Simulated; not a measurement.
Born–Oppenheimer molecular dynamics of CH$_{4}$AlO (7 atoms, charge -1, multiplicity 1). It starts from a relaxed structure.

Computed with an electronic-structure code, RKS PBE0/STO-3G.

- ensemble: NVE (velocity Verlet)
- time step: 1 fs
- steps asked: 150
- starting velocities drawn for: 400 K
- seed: 988271

First frame:

```xyz
7
Properties=species:S:1:pos:R:3
C -1.198 0.358 -0.577
Al 0.299 0.113 0.285
O 1.345 -1.290 0.022
H -1.612 -0.311 -1.332
H -1.856 1.216 -0.429
H 0.916 1.018 1.350
H 2.106 -1.105 0.680
```

What does the run give?

All steps were run.

```json
{
 "steps done": "150",
 "time covered": "150 fs",
 "mean temperature over the second half": "199 K",
 "spread of the potential energy over the second half": "4.0 meV per atom",
 "mean potential energy of the second half above the start": "19.1 meV per atom"
}
```

The conserved energy stayed within 1.1 meV per atom of its start (net change 0.31 meV per atom), so the integration is sound. The temperature averaged 0.50 of the 400 K drawn at the start: a run that starts near a minimum puts about half its kinetic energy into the potential. A run of 0.15 ps of so small a system gives no equilibrium averages. Limits of this set-up: minimal basis, an anion without diffuse functions, the dipole of an ion depends on the origin.

What happens to the structure?

The same pairs are bonded in the first frame and the last. Pairs count as bonded within 1.25 times the sum of covalent radii (0.12 Å more for H–H). This is one draw of velocities; another would differ in detail.

How do temperature and energy run in time?


| time (fs) | T (K) | potential energy less start (eV) | conserved less start (meV/atom) |
| --- | --- | --- | --- |
| 0.0 | 400 | 0.000 | 0.00 |
| 5.0 | 279 | 0.080 | 0.16 |
| 10.0 | 182 | 0.145 | 0.56 |
| 15.0 | 207 | 0.129 | 0.58 |
| 20.0 | 140 | 0.173 | 0.74 |
| 25.0 | 68 | 0.221 | 0.88 |
| 30.0 | 190 | 0.139 | 0.54 |
| 35.0 | 241 | 0.104 | 0.14 |
| 40.0 | 175 | 0.148 | 0.30 |
| 45.0 | 221 | 0.119 | 0.50 |
| 50.0 | 261 | 0.093 | 0.52 |
| 55.0 | 164 | 0.159 | 0.88 |
| 60.0 | 195 | 0.140 | 1.04 |
| 65.0 | 256 | 0.098 | 0.74 |
| 70.0 | 220 | 0.119 | 0.36 |
| 75.0 | 154 | 0.162 | 0.46 |
| 80.0 | 209 | 0.126 | 0.33 |
| 85.0 | 203 | 0.129 | 0.27 |
| 90.0 | 133 | 0.178 | 0.71 |
| 95.0 | 170 | 0.156 | 0.95 |
| 100.0 | 230 | 0.115 | 0.71 |
| 105.0 | 213 | 0.125 | 0.59 |
| 110.0 | 201 | 0.132 | 0.52 |
| 115.0 | 231 | 0.110 | 0.15 |
| 120.0 | 206 | 0.126 | 0.07 |
| 125.0 | 217 | 0.121 | 0.43 |
| 130.0 | 257 | 0.096 | 0.58 |
| 135.0 | 181 | 0.146 | 0.70 |
| 140.0 | 140 | 0.174 | 0.86 |
| 145.0 | 209 | 0.129 | 0.72 |
| 150.0 | 263 | 0.091 | 0.31 |

Time of the run: 76 s on 1 thread of Arm Neoverse V2, on a shared host, peak memory 0.071 GiB.
